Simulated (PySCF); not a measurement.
# H3NO (hydroxylamine): wB97X-V/STO-6G

Aim: the vertical ionisation energy of H3NO (hydroxylamine) at wB97X-V/STO-6G, from 2 runs. The job is set up through a Python script.

The calculation is run with PySCF 2.14.0.

10 further runs of the same task are left out: 2 that didn't finish, 8 set aside as unsound or not needed.

## 1. Starting point

H3NO: 5 atoms, total charge 0, spin state singlet. As SMILES, `NO`. The shape is that of a GFN2-xTB optimisation. This is one conformer, not always the lowest.

Bond lengths: N1–O2 1.432 Å, N1–H3 1.020 Å, N1–H4 1.020 Å, O2–H5 0.966 Å. Angles: N1–O2–H5 105.0°, O2–N1–H3 105.6°, O2–N1–H4 105.6°, H3–N1–H4 107.4°.

## 2. The energy at wB97X-V/STO-6G

File job.py:

```python
# hydroxylamine
from pyscf import gto, dft

molecule = gto.Mole()
molecule.atom = [
    ('N', (-0.178910, -0.366440, -0.312920)),
    ('O', (0.371730, 0.674250, 0.501760)),
    ('H', (-0.161770, -1.206140, 0.265260)),
    ('H', (-1.156690, -0.114310, -0.454620)),
    ('H', (1.125640, 1.012630, 0.000530)),
]
molecule.verbose = 4
molecule.basis = 'sto-6g'
molecule.max_memory = 1860
molecule.build()

ks = dft.RKS(molecule, xc='wb97x-v')
ks.grids.level = 5
ks.conv_tol = 1e-10
ks.nlcgrids.level = 1
ks.kernel()
if not ks.converged:
    ks = ks.newton().run(ks.mo_coeff, ks.mo_occ)

e_tot = ks.e_tot
print(f'total energy: {e_tot:.8f} hartree')
```

On the command line:

```bash
$ OMP_NUM_THREADS=1 python job.py
```

The program printed:

```text
PySCF version 2.14.0

[... 82 lines left out ...]
converged SCF energy = -131.141650365391
total energy: -131.14165037 hartree
```

Wall time 16 s (1 thread of Arm Neoverse V1, shared host); peak memory 0.17 GiB.

## 3. The doublet cation

File run.py:

```python
from pyscf import gto, dft

system = gto.M(
    atom='''
N     -0.178910    -0.366440    -0.312920
O      0.371730     0.674250     0.501760
H     -0.161770    -1.206140     0.265260
H     -1.156690    -0.114310    -0.454620
H      1.125640     1.012630     0.000530
''',
    spin=1,
    max_memory=1860,
    basis='sto-6g',
    verbose=4,
    charge=1,
)

calc0 = dft.UKS(system, xc='wb97x-v')
calc0.conv_tol = 1e-10
calc0.grids.level = 5
calc0.nlcgrids.level = 1
calc0.kernel()
if not calc0.converged:
    calc0 = calc0.newton().run(calc0.mo_coeff, calc0.mo_occ)

e_tot = calc0.e_tot
print('E(%s) = %.9f' % ('WB97X-V', e_tot))
```

On the command line:

```bash
$ OMP_NUM_THREADS=1 python run.py
```

The program printed:

```text
PySCF version 2.14.0

[... 130 lines left out ...]
converged SCF energy = -130.836992779129  <S^2> = 0.75392704  2S+1 = 2.0039232
E(WB97X-V) = -130.836992779
```

It took 27 s on 1 thread of Arm Neoverse V1, shared host; peak memory 0.18 GiB.

## 4. Outcome

At wB97X-V/STO-6G:

| quantity | value |
| --- | --- |
| singlet H3NO: total energy | -131.14165 Eh |
| singlet H3NO: dipole moment | 0.38 D |
| singlet H3NO: HOMO energy | -6.72 eV |
| singlet H3NO: LUMO energy | 10.39 eV |
| singlet H3NO: HOMO–LUMO gap | 17.11 eV |
| doublet cation: total energy | -130.83699 Eh |
| doublet cation: HOMO energy (highest over α and β) | -18.00 eV |
| doublet cation: LUMO energy (lowest over α and β) | -9.76 eV |
| doublet cation: ⟨S²⟩ | 0.754 |
| vertical ionisation energy (to the doublet cation) | 8.290 eV |

What this shows: The vertical ionisation energy comes to 8.29 eV (800 kJ/mol). The negative HOMO energy of the first species, 6.72 eV, lies 1.57 eV below that difference. In a minimal basis such a difference can be off by several eV, whatever the method. Mulliken charges (singlet H3NO) run from -0.33 on N1 to +0.21 on H5; they depend strongly on the basis. Mulliken charges (doublet cation) run from -0.06 on N1 to +0.38 on H5; they depend strongly on the basis.
